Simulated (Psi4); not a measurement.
# SiPH5 (SMILES [SiH3]P) at PBE0/def2-QZVPP (density fitting, sweep point 6)

What is the vertical ionisation energy of SiPH5 at PBE0/def2-QZVPP (density fitting, sweep point 6)? 

Program for the calculation: Psi4 1.11.

**1. Starting point**

SiPH5 has 7 atoms, charge 0, and is taken as a singlet. As SMILES, `[SiH3]P`. Geometry: relaxed at GFN2-xTB.

Bond lengths: Si1–P2 2.234 Å, Si1–H3 1.462 Å, Si1–H4 1.462 Å, Si1–H5 1.465 Å, P2–H6 1.383 Å, P2–H7 1.383 Å. Angles: Si1–P2–H6 95.7°, Si1–P2–H7 95.8°, P2–Si1–H3 106.9°, P2–Si1–H4 106.8°, P2–Si1–H5 113.1°, H6–P2–H7 92.2°, H3–Si1–H4 111.1°, H3–Si1–H5 109.5°, H4–Si1–H5 109.5°.

**2. A single-point energy at PBE0/def2-QZVPP (density fitting, sweep point 6)**

job.in reads:

```
memory 1600 MB

molecule geom {
  Si    -0.640830    -0.361550    -0.395920
  P      1.061310    -0.009120     1.007680
  H     -1.825500    -0.602940     0.426340
  H     -0.298920    -1.544330    -1.184630
  H     -0.890510     0.768910    -1.293660
  H      0.664680     1.260240     1.387120
  H      1.929760     0.488790     0.053060
  symmetry c1
}

set {
  puream true
  scf_type df
  dft_radial_points 99
  dft_spherical_points 590
}

energy('pbe0/def2-QZVPP')
print_variables()
```

Command:

```console
$ psi4 -n 1 job.in job.out
```

job.out, cut to the lines that bear on the results:

```text
[...]
  Running in c1 symmetry.
[...]
  Nuclear repulsion =   91.502975466955917
[...]
  Multiplicity = 1
[...]
  Nalpha       = 17
  Nbeta        = 17
[...]
    Number of basis functions: 290
[...]
   @DF-RKS iter   1:  -633.53988522397958   -2.87407e-01   1.80066e-03 ADIIS/DIIS
[...]
   @DF-RKS iter   7:  -633.62373551189546   -1.26186e-07   3.62959e-07 DIIS
[...]
    Orbital Energies [Eh]
    ---------------------
    Doubly Occupied:
       1A    -77.194527     2A    -66.242056     3A     -6.598095
       4A     -5.328099     5A     -4.733629     6A     -4.732790
       7A     -4.730088     8A     -3.662078     9A     -3.661119
      10A     -3.661075    11A     -0.671822    12A     -0.544932
      13A     -0.413274    14A     -0.379647    15A     -0.363255
      16A     -0.340227    17A     -0.276600
[...]
  @DF-RKS Final Energy:  -633.62373551189546
   => Energetics <=
    Nuclear Repulsion Energy =             91.5029754669559168
    One-Electron Energy =               -1058.6911716017266372
    Two-Electron Energy =                 368.1598149087740808
    DFT Exchange-Correlation Energy =     -34.5953542858988072
    Empirical Dispersion Energy =           0.0000000000000000
    VV10 Nonlocal Energy =                  0.0000000000000000
    Total Energy =                       -633.6237355118953474
[...]
 Multipole Moments:
 ------------------------------------------------------------------------------------
     Multipole            Electronic (a.u.)      Nuclear  (a.u.)        Total (a.u.)
 ------------------------------------------------------------------------------------
 L = 1.  Multiply by 2.5417464519 to convert [e a0] to [Debye]
 Dipole X            :          2.1595339           -2.2444638           -0.0849299
 Dipole Y            :         -0.7461938            0.9415574            0.1953636
 Dipole Z            :          2.4724048           -2.6650463           -0.1926415
 Magnitude           :                                                    0.2872121
[...]
```

Wall time 84 s (1 thread of Intel Xeon at 2.70GHz, shared host); peak memory 1.3 GiB.

**3. The doublet cation, same level**

job.inp reads:

```
memory 1600 MB

molecule molecule1 {
  1 2
  Si    -0.640830    -0.361550    -0.395920
  P      1.061310    -0.009120     1.007680
  H     -1.825500    -0.602940     0.426340
  H     -0.298920    -1.544330    -1.184630
  H     -0.890510     0.768910    -1.293660
  H      0.664680     1.260240     1.387120
  H      1.929760     0.488790     0.053060
  symmetry c1
}

set basis def2-QZVPP
set reference uks
set puream true
set scf_type df
set dft_radial_points 99
set dft_spherical_points 590
set maxiter 150

E, wfn = energy('pbe0', return_wfn=True)
```

Command:

```console
$ psi4 job.inp job.out -n 1
```

job.out, cut to the lines that bear on the results:

```text
[...]
  Running in c1 symmetry.
[...]
  Nuclear repulsion =   91.502975466955917
[...]
  Multiplicity = 2
[...]
  Nalpha       = 17
  Nbeta        = 16
[...]
    Number of basis functions: 290
[...]
   @DF-UKS iter   1:  -633.20997966546008    4.24990e-02   1.55381e-03 ADIIS/DIIS
[...]
   @DF-UKS iter   9:  -633.26706972436773   -5.66138e-07   3.85821e-07 DIIS
[...]
   @S^2 Observed:                7.563958086E-01
[...]
    Orbital Energies [Eh]
    ---------------------
    Alpha Occupied:
       1A    -77.508568     2A    -66.466000     3A     -6.909360
       4A     -5.552011     5A     -5.050693     6A     -5.042138
       7A     -5.040708     8A     -3.888976     9A     -3.883781
      10A     -3.883251    11A     -0.952466    12A     -0.767051
      13A     -0.668932    14A     -0.626442    15A     -0.578139
      16A     -0.565282    17A     -0.562487
    Alpha Virtual:
      18A     -0.222860    19A     -0.222241    20A     -0.184629
      21A     -0.166924    22A     -0.165283    23A     -0.113199
      24A     -0.100833    25A     -0.081800    26A     -0.078534
[...]
  @DF-UKS Final Energy:  -633.26706972436773
   => Energetics <=
    Nuclear Repulsion Energy =             91.5029754669559168
    One-Electron Energy =               -1049.9947358172744316
    Two-Electron Energy =                 359.6027110191486145
    DFT Exchange-Correlation Energy =     -34.3780203931978576
    Empirical Dispersion Energy =           0.0000000000000000
    VV10 Nonlocal Energy =                  0.0000000000000000
    Total Energy =                       -633.2670697243677296
[...]
 Multipole Moments:
 ------------------------------------------------------------------------------------
     Multipole            Electronic (a.u.)      Nuclear  (a.u.)        Total (a.u.)
 ------------------------------------------------------------------------------------
 L = 1.  Multiply by 2.5417464519 to convert [e a0] to [Debye]
 Dipole X            :          2.7623423           -2.2444638            0.5178785
 Dipole Y            :         -0.5754493            0.9415574            0.3661081
 Dipole Z            :          2.9428081           -2.6650463            0.2777618
 Magnitude           :                                                    0.6923762
[...]
```

It took 3.5 min on 1 thread of Intel Xeon at 2.70GHz, shared host; peak memory 1.3 GiB.

**4. Summary of results**

Level: PBE0/def2-QZVPP (density fitting, sweep point 6).

| quantity | value |
| --- | --- |
| singlet SiPH5: total energy | -633.62374 Eh |
| singlet SiPH5: dipole moment | 0.73 D |
| singlet SiPH5: HOMO energy | -7.53 eV |
| singlet SiPH5: LUMO energy | 0.13 eV |
| singlet SiPH5: HOMO–LUMO gap | 7.65 eV |
| doublet cation: total energy | -633.26707 Eh |
| doublet cation: HOMO energy (highest over α and β) | -15.22 eV |
| doublet cation: LUMO energy (lowest over α and β) | -11.81 eV |
| doublet cation: ⟨S²⟩ | 0.756 |
| vertical ionisation energy (to the doublet cation) | 9.705 eV |

Removing an electron at fixed nuclei costs 9.71 eV (936 kJ/mol). The negative HOMO energy of the first species, 7.53 eV, lies 2.18 eV below that difference.
